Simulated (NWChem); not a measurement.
Molecule: pyridine (C5H5N); SMILES c1ccncc1

```xyz
11

C     -0.0044     1.3793     0.0000
C     -1.1992     0.6634     0.0000
C     -1.1363    -0.7306     0.0000
N      0.0046    -1.4150     0.0000
C      1.1411    -0.7233     0.0000
C      1.1949     0.6712     0.0000
H     -0.0080     2.4725     0.0000
H     -2.1656     1.1727     0.0000
H     -2.0598    -1.3221     0.0000
H      2.0684    -1.3087     0.0000
H      2.1580     1.1866     0.0000
```
Atoms are numbered in this order, from 1.

Results from NWChem. Structure relaxed at the PBE0/def2-SVP level. Level: B3LYP/def2-SVP with COSMO at NWChem's default radii, gas-phase geometry; rows give the dielectric constant.

For dielectric constant 2.4:

- electrostatic solvation energy (kcal/mol) = -2.3
- dipole in solution (D) = 2.53

### Question
Estimate the same quantities for dielectric constant 37.5.

### Answer
The electrostatic solvation energy (kcal/mol) is -4.1. The dipole in solution (D) is 2.91.
